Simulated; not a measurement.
**One shape, several levels: quartet SiHCl2**

Aim: a comparison of 5 runs (UHF/STO-3G, U-r2SCAN0/STO-3G, U-revPBE/STO-3G, U-wB97M-V/STO-3G, UB2PLYP/STO-3G) of quartet SiHCl2. 

Program for the calculation: unnamed code.

68 further runs of the same task are left out: 9 that didn't finish, 59 set aside as unsound or not needed.

## Step 1: The structure to begin with

SiHCl2: 4 atoms, total charge 0, spin state quartet. As SMILES of the parent species, `Cl[SiH]Cl`. Geometry: relaxed at PBE0-D4/def2-TZVP. That shape belongs to the parent species and isn't relaxed for this state.

Bond lengths: Cl1–Si2 2.047 Å, Si2–Cl3 2.047 Å, Si2–H4 1.488 Å. Angles: Cl1–Si2–Cl3 110.2°, Cl1–Si2–H4 108.0°, Cl3–Si2–H4 108.0°.

## Step 2: The energy at UHF/STO-3G (run 1)

Contents of job.yaml:

```yaml
crystal:
  periodic: [false, false, false]
  atoms:
    - {symbol: Cl, position_ang: [-1.646600, 0.177800, 0.889400]}
    - {symbol: Si, position_ang: [0.187600, -0.414200, 0.200000]}
    - {symbol: Cl, position_ang: [0.250900, -0.281300, -1.841700]}
    - {symbol: H, position_ang: [1.208200, 0.517700, 0.752400]}
basis:
  gaussian:
    orbitals: STO-3G
magnetization:
  spin_polarized: true
  initial_magnetization: 3
hamiltonian:
  xc: hf
accuracy: high
```

Started as:

```bash
$ dft run job.yaml --threads 1 --pin off --max-ram 2610MiB --events-out events.jsonl --progress --plain --runs-dir runs
```

Standard output:

```text
Warning: RAYON_NUM_THREADS=1 ignored (pool sized by the plan → 1); use --threads N
Functional definition: HF
  name "HF"
  exchange = exact_x
  correlation = 0
508 factors; integrals over basis functions are off by at most 1.7e-8 eV
mean field evaluation 1: about -32517.1794 eV, gradient 7.7e0 eV
mean field evaluation 2: about -32517.2906 eV, gradient 7.7e0 eV
mean field evaluation 4: about -32518.2076 eV, gradient 1.1e0 eV
mean field evaluation 8: about -32518.3071 eV, gradient 9.0e-2 eV
mean field evaluation 16: about -32519.1890 eV, gradient 9.8e-1 eV
mean field evaluation 32: about -32519.1997 eV, gradient 1.2e-1 eV
mean field evaluation 64: about -32518.0908 eV, gradient 5.1e-1 eV
mean field evaluation 96: about -32519.2536 eV, gradient 3.0e-8 eV
mean field evaluation 128: about -32517.9632 eV, gradient 3.2e0 eV
mean field evaluation 160: about -32518.2487 eV, gradient 1.1e-1 eV
mean field evaluation 192: about -32519.2043 eV, gradient 1.2e-1 eV
mean field evaluation 224: about -32518.0636 eV, gradient 1.5e-1 eV
mean field evaluation 256: about -32519.1481 eV, gradient 2.1e-1 eV
mean field evaluation 288: about -32518.2397 eV, gradient 2.2e0 eV
mean field evaluation 320: about -32518.3073 eV, gradient 6.0e-4 eV
mean field -32519.25358728 eV, -1195.0605269908 hartree, gradient 2.1e-8 eV, S^2 3.750878; 8 other end points of the search recorded, 0 dependent functions left out
reference -32519.25358728 eV, -1195.0605269908 hartree; 26, 23 occupied and 2, 5 virtual orbitals, 508 factors
Total energy: -32519.25358728 eV, -1195.0605269908 hartree
```

Wall time 1.2 s (1 thread of Arm Neoverse V2, shared host).

## Step 3: A single-point energy at U-r2SCAN0/STO-3G (run 2)

Contents of in.yaml:

```yaml
basis:
  gaussian: {orbitals: STO-3G}
crystal:
  periodic: [false, false, false]
  atoms:
    - {symbol: Cl, position_ang: [-1.646600, 0.177800, 0.889400]}
    - {symbol: Si, position_ang: [0.187600, -0.414200, 0.200000]}
    - {symbol: Cl, position_ang: [0.250900, -0.281300, -1.841700]}
    - {symbol: H, position_ang: [1.208200, 0.517700, 0.752400]}
magnetization: {spin_polarized: true, initial_magnetization: 3}
hamiltonian: {xc: {name: r2SCAN0}}
accuracy: high
```

Started as:

```bash
$ dft run in.yaml --threads 1 --pin off --max-ram 2610MiB --events-out events.jsonl --progress --plain --runs-dir runs
```

Standard output:

```text
Warning: RAYON_NUM_THREADS=1 ignored (pool sized by the plan → 1); use --threads N
Functional definition: r2SCAN0
  name "r2SCAN0"
  parameter a = 0.25
  parameter k0 = 0.174
  parameter k1 = 0.065
  parameter a1 = 4.9479
  exchange = (1 - a)*r2scan_x(k0 = k0, k1 = k1, a1 = a1) + a*exact_x
  correlation = r2scan_c
508 factors; integrals over basis functions are off by at most 1.7e-8 eV
mean field evaluation 1: about -32565.8094 eV, gradient 8.3e0 eV
mean field evaluation 2: about -32566.2726 eV, gradient 6.7e0 eV
mean field evaluation 4: about -32566.8056 eV, gradient 3.7e-1 eV
mean field evaluation 8: about -32566.8385 eV, gradient 3.9e-2 eV
mean field evaluation 16: about -32566.8386 eV, gradient 3.0e-4 eV
mean field evaluation 32: about -32566.5706 eV, gradient 4.4e0 eV
mean field evaluation 64: about -32566.4274 eV, gradient 2.3e0 eV
mean field -32566.91799914 eV, -1196.8121618185 hartree, gradient 3.7e-8 eV, S^2 3.750508; 6 other end points of the search recorded, 0 dependent functions left out
reference -32566.91799963 eV, -1196.8121618364 hartree; 26, 23 occupied and 2, 5 virtual orbitals, 508 factors
Total energy: -32566.91799963 eV, -1196.8121618364 hartree
```

Wall time 22 s (1 thread of Arm Neoverse V2, shared host); peak memory 0.27 GiB.

Run 3 isn't shown in full; the table further down has it.

## Step 4: The energy at U-wB97M-V/STO-3G (run 4)

Contents of job.yaml:

```yaml
crystal:
  periodic: [false, false, false]
  atoms:
    - symbol: Cl
      position_ang: [-1.646600, 0.177800, 0.889400]
    - symbol: Si
      position_ang: [0.187600, -0.414200, 0.200000]
    - symbol: Cl
      position_ang: [0.250900, -0.281300, -1.841700]
    - symbol: H
      position_ang: [1.208200, 0.517700, 0.752400]
basis:
  gaussian:
    orbitals: STO-3G
hamiltonian:
  xc: {name: wB97M-V}
magnetization:
  spin_polarized: true
  initial_magnetization: 3
accuracy: high
```

Started as:

```bash
$ dft run job.yaml --threads 1 --pin off --max-ram 2610MiB --events-out events.jsonl --progress --plain --runs-dir runs
```

Standard output, cut to the lines that bear on the results:

```text
Warning: RAYON_NUM_THREADS=1 ignored (pool sized by the plan → 1); use --threads N
Functional definition: wB97M-V
  name "wB97M-V"
[...]
  gx(w, u) = 1 - cx + cx01*u + cx10*w
  gss(w, u) = css00 + css04*u^4 + css10*w + css20*w^2 + css43*w^4*u^3
  gos(w, u) = cos00 + cos10*w + (cos20 + cos21*u)*w^2 + (cos60 + cos61*u)*w^6
[...]
      + integral(e_c_pw_mod_opposite_spin*gos(b97_w_opposite, b97_u_opposite)) + vv10(b, c)
508 factors; integrals over basis functions are off by at most 1.7e-8 eV
171 factors; integrals over basis functions are off by at most 9.1e-10 eV
[...]
mean field -32569.76084418 eV, -1196.9166344467 hartree, gradient 9.3e-8 eV, S^2 3.750191; 6 other end points of the search recorded, 0 dependent functions left out
reference -32569.76084630 eV, -1196.9166345247 hartree; 26, 23 occupied and 2, 5 virtual orbitals, 508 factors
Total energy: -32569.76084630 eV, -1196.9166345247 hartree
```

Wall time 75 s (1 thread of Arm Neoverse V2, shared host); peak memory 0.57 GiB.

## Step 5: The energy at UB2PLYP/STO-3G (run 5)

Contents of in.yaml:

```yaml
basis:
  gaussian:
    orbitals: STO-3G
crystal:
  periodic: [false, false, false]
  atoms:
    - {symbol: Cl, position_ang: [-1.646600, 0.177800, 0.889400]}
    - {symbol: Si, position_ang: [0.187600, -0.414200, 0.200000]}
    - {symbol: Cl, position_ang: [0.250900, -0.281300, -1.841700]}
    - {symbol: H, position_ang: [1.208200, 0.517700, 0.752400]}
magnetization:
  spin_polarized: true
  initial_magnetization: 3
hamiltonian:
  xc: {name: B2PLYP}
correlation:
  frozen_orbitals: {Cl: 5, H: 0, Si: 5}
accuracy: high
```

Started as:

```bash
$ dft run in.yaml --threads 1 --pin off --max-ram 2610MiB --events-out events.jsonl --progress --plain --runs-dir runs
```

Standard output, cut to the lines that bear on the results:

```text
Warning: RAYON_NUM_THREADS=1 ignored (pool sized by the plan → 1); use --threads N
Functional definition: B2PLYP
  name "B2PLYP"
[...]
508 factors; integrals over basis functions are off by at most 1.7e-8 eV
[...]
mean field -32553.55928320 eV, -1196.3212380626 hartree, gradient 7.9e-8 eV, S^2 3.750821; 12 other end points of the search recorded, 0 dependent functions left out
15 core orbitals not correlated: weight in the atoms' cores, before any rotation towards them, 0.999 or more for the frozen orbitals, at most 0.000 for the correlated occupied ones
reference -32553.55930132 eV, -1196.3212387286 hartree; 11, 8 occupied and 2, 5 virtual orbitals, 508 factors
second order -1.34059288 eV of doubles, -0.00000000 eV of singles
Total energy: -32553.92126140 eV, -1196.3345405160 hartree
```

Wall time 21 s (1 thread of Arm Neoverse V2, shared host); peak memory 0.17 GiB.

## Step 6: The series

| run | level | frozen core orbitals | energy (Eh) | ⟨S²⟩ | wall time |
| --- | --- | --- | --- | --- | --- |
| 1 | UHF/STO-3G | – | -1195.060527 | 3.751 | 1.2 s |
| 2 | U-r2SCAN0/STO-3G | – | -1196.812162 | 3.751 | 22 s |
| 3 | U-revPBE/STO-3G | – | -1196.592445 | 3.751 | 9.9 s |
| 4 | U-wB97M-V/STO-3G | – | -1196.916635 | 3.750 | 75 s |
| 5 | UB2PLYP/STO-3G | 15 | -1196.334541 | 3.751 | 21 s |

## Step 7: What came out

```
           quantity           value
run 5: total energy  -1196.33454 Eh
        run 5: ⟨S²⟩           3.751
```

Totals of different functionals can't be ranked against each other. In runs 1, 2, 3, 4, 5 the basis is minimal, so the values are rough. All runs together took 2.1 min, the longest 75 s.
